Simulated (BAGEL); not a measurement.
**UHF/STO-3G (density fitting with qzvpp-jkfit) run of BNH3 (SMILES B[NH])**

What is the vertical doublet–quartet gap of BNH3 at UHF/STO-3G (density fitting with qzvpp-jkfit)? 

The calculation is run with BAGEL 1.2.2.

17 further runs of the same task are left out: 17 set aside as unsound or not needed.

## (1) The structure to begin with

BNH3: 5 atoms, total charge 0, spin state doublet. As SMILES, `B[NH]`. Geometry: relaxed at PBE0-D4/def2-TZVP.

Bond lengths: B1–N2 1.329 Å, B1–H3 1.210 Å, B1–H4 1.204 Å, N2–H5 0.999 Å. Angles: B1–N2–H5 163.9°, N2–B1–H3 118.8°, N2–B1–H4 121.2°, H3–B1–H4 119.9°.

## (2) The energy at UHF/STO-3G (density fitting with qzvpp-jkfit)

The input, input.json:

```json
{ "bagel": [

{
  "title": "molecule",
  "basis": "sto-3g",
  "df_basis": "qzvpp-jkfit",
  "angstrom": true,
  "geometry": [
    { "atom": "B", "xyz": [   -0.310800,   -0.370100,   -0.091600 ] },
    { "atom": "N", "xyz": [    0.531200,    0.655200,   -0.019800 ] },
    { "atom": "H", "xyz": [   -0.414800,   -1.107400,    0.862500 ] },
    { "atom": "H", "xyz": [   -0.964100,   -0.573100,   -1.081900 ] },
    { "atom": "H", "xyz": [    1.208400,    1.321700,    0.289300 ] }
  ]
},
{
  "title": "uhf",
  "nopen": 1
},
{
  "title": "print",
  "file": "orbitals.molden",
  "orbitals": true
}

]}
```

Run with:

```sh
BAGEL_NUM_THREADS=1 BAGEL input.json > input.out
```

Output:

```text
* using 1 threads per process

  ===============================================================
  ===============================================================

  *** Geometry ***

  { "atom" : "B", "xyz" : [     -0.587327,     -0.699388,     -0.173099 ] },
  { "atom" : "N", "xyz" : [      1.003823,      1.238149,     -0.037417 ] },
  { "atom" : "H", "xyz" : [     -0.783858,     -2.092683,      1.629889 ] },
  { "atom" : "H", "xyz" : [     -1.821885,     -1.083002,     -2.044495 ] },
  { "atom" : "H", "xyz" : [      2.283545,      2.497651,      0.546698 ] },

  Number of auxiliary basis functions:      206

  Since a DF basis is specified, we compute 2- and 3-index integrals:
    o Being stored without compression. Storage requirement is 0.000 GB

  Number of basis functions:       13
  Number of electrons      :       15

    * METHOD: MOLECULE                             0.03

  *** Open-shell HF ***

  === Nuclear Repulsion ===
    27.1481358065

      * DIIS with orbital gradients will be used.

  === UHF iteration (sto-3g) ===
      0        -79.75178274          0.05021270           0.00
      1        -79.79894087          0.02155225           0.00
      2        -79.80884318          0.00878134           0.00
      3        -79.81080648          0.00378611           0.00
      4        -79.81175827          0.00041634           0.00
      5        -79.81188411          0.00013995           0.00
      6        -79.81192964          0.00007992           0.00
      7        -79.81195887          0.00005817           0.00
      8        -79.81197999          0.00002007           0.00
      9        -79.81198038          0.00000793           0.00
     10        -79.81198033          0.00000391           0.00
     11        -79.81198048          0.00000338           0.00
     12        -79.81198052          0.00000080           0.00
     13        -79.81198053          0.00000025           0.00
     14        -79.81198053          0.00000009           0.00
     15        -79.81198053          0.00000007           0.00
     16        -79.81198053          0.00000004           0.00
     17        -79.81198053          0.00000003           0.00
     18        -79.81198053          0.00000002           0.00
     19        -79.81198053          0.00000001           0.00
    * SCF iteration converged.

    * S^2 (UHF) is 0.7793

    * Permanent dipole moment:
           (   -0.481261,    -0.522217,    -0.143084) a.u.

    * METHOD: UHF                                  0.07

    * METHOD: PRINT                                0.00

  ===============================================================
```

It took 0.22 s on 1 thread of Arm Neoverse V1, shared host.

## (3) The quartet

The input, hf.json:

```json
{ "bagel": [

{
  "title": "molecule",
  "basis": "sto-3g",
  "df_basis": "qzvpp-jkfit",
  "angstrom": true,
  "geometry": [
    { "atom": "B", "xyz": [   -0.310800,   -0.370100,   -0.091600 ] },
    { "atom": "N", "xyz": [    0.531200,    0.655200,   -0.019800 ] },
    { "atom": "H", "xyz": [   -0.414800,   -1.107400,    0.862500 ] },
    { "atom": "H", "xyz": [   -0.964100,   -0.573100,   -1.081900 ] },
    { "atom": "H", "xyz": [    1.208400,    1.321700,    0.289300 ] }
  ]
},
{
  "title": "uhf",
  "nopen": 3
},
{
  "title": "print",
  "file": "orbitals.molden",
  "orbitals": true
}

]}
```

Run with:

```sh
BAGEL_NUM_THREADS=1 BAGEL hf.json > hf.out
```

Output:

```text
* using 1 threads per process

  ===============================================================
  ===============================================================

  *** Geometry ***

  { "atom" : "B", "xyz" : [     -0.587327,     -0.699388,     -0.173099 ] },
  { "atom" : "N", "xyz" : [      1.003823,      1.238149,     -0.037417 ] },
  { "atom" : "H", "xyz" : [     -0.783858,     -2.092683,      1.629889 ] },
  { "atom" : "H", "xyz" : [     -1.821885,     -1.083002,     -2.044495 ] },
  { "atom" : "H", "xyz" : [      2.283545,      2.497651,      0.546698 ] },

  Number of auxiliary basis functions:      206

  Since a DF basis is specified, we compute 2- and 3-index integrals:
    o Being stored without compression. Storage requirement is 0.000 GB

  Number of basis functions:       13
  Number of electrons      :       15

    * METHOD: MOLECULE                             0.03

  *** Open-shell HF ***

  === Nuclear Repulsion ===
    27.1481358065

      * DIIS with orbital gradients will be used.

  === UHF iteration (sto-3g) ===
      0        -79.54228120          0.03549195           0.00
      1        -79.57610022          0.00964535           0.00
      2        -79.58027244          0.00460944           0.00
      3        -79.58187715          0.00234640           0.00
      4        -79.58246370          0.00073298           0.00
      5        -79.58254686          0.00008803           0.00
      6        -79.58255541          0.00002932           0.00
      7        -79.58255676          0.00001081           0.00
      8        -79.58255699          0.00000376           0.00
      9        -79.58255701          0.00000142           0.00
     10        -79.58255701          0.00000055           0.00
     11        -79.58255701          0.00000009           0.00
     12        -79.58255701          0.00000003           0.00
     13        -79.58255701          0.00000002           0.00
     14        -79.58255701          0.00000001           0.00
    * SCF iteration converged.

    * S^2 (UHF) is 3.7710

    * Permanent dipole moment:
           (   -1.248337,    -1.432021,    -0.246569) a.u.

    * METHOD: UHF                                  0.05

    * METHOD: PRINT                                0.00

  ===============================================================
```

It took 0.2 s on 1 thread of Arm Neoverse V1, shared host.

## (4) Summary of results

At UHF/STO-3G (density fitting with qzvpp-jkfit):

| quantity | value |
| --- | --- |
| doublet: total energy | -79.81198 Eh |
| doublet: dipole moment | 1.84 D |
| doublet: ⟨S²⟩ | 0.779 |
| quartet: total energy | -79.58256 Eh |
| quartet: dipole moment | 4.87 D |
| quartet: ⟨S²⟩ | 3.771 |
| vertical energy of the quartet above the doublet | 6.243 eV |

What this shows: At this shape the quartet lies 6.24 eV (602 kJ/mol) above the doublet. In a minimal basis such a difference can be off by several eV, whatever the method.
